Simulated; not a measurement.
Input (PBE0/STO-3G):

Input:
```yaml
crystal:
  periodic: [false, false, false]
  atoms:
    - {symbol: C, position_ang: [-0.00526853, -0.07818118, 0.25668291]}
    - {symbol: C, position_ang: [0.21432733, -0.71945097, -0.90441436]}
    - {symbol: C, position_ang: [-0.06417696, 0.73770674, -1.00647025]}
    - {symbol: C, position_ang: [-0.11661065, -0.06504015, 1.60843093]}
    - {symbol: H, position_ang: [0.43553374, -1.62494026, -1.43935488]}
    - {symbol: H, position_ang: [0.75052162, 1.42463687, -1.23460956]}
    - {symbol: H, position_ang: [-1.03194270, 1.07391313, -1.37801979]}
    - {symbol: H, position_ang: [0.01552548, -0.97202136, 2.18420501]}
    - {symbol: H, position_ang: [-0.33926529, 0.84820500, 2.14240385]}
basis:
  gaussian:
    orbitals: STO-3G
hamiltonian:
  xc: {name: PBE0}
magnetization: {spin_polarized: true, initial_magnetization: 1}
```

End of the output:

```
integrals: 0.01 GiB planned
342 factors; integrals over basis functions are off by at most 4.2e-5 eV
mean field: 0.12 GiB planned
mean field evaluation 1: about -4168.9624 eV, gradient 4.6e0 eV
mean field evaluation 2: about -4169.1462 eV, gradient 3.8e0 eV
mean field evaluation 4: about -4169.2705 eV, gradient 5.9e-1 eV
mean field evaluation 8: about -4169.1962 eV, gradient 5.0e-2 eV
mean field evaluation 16: about -4169.1962 eV, gradient 6.2e-5 eV
mean field -4169.19619364 eV, -153.2151341337 hartree, gradient 6.2e-5 eV, S^2 0.801895; 0 other end points of the search recorded, 0 dependent functions left out
reference -4169.19621083 eV, -153.2151347652 hartree; 15, 14 occupied and 10, 11 virtual orbitals, 342 factors
Total energy: -4169.19621083 eV, -153.2151347652 hartree
```

It need not be the lowest isomer of its formula.
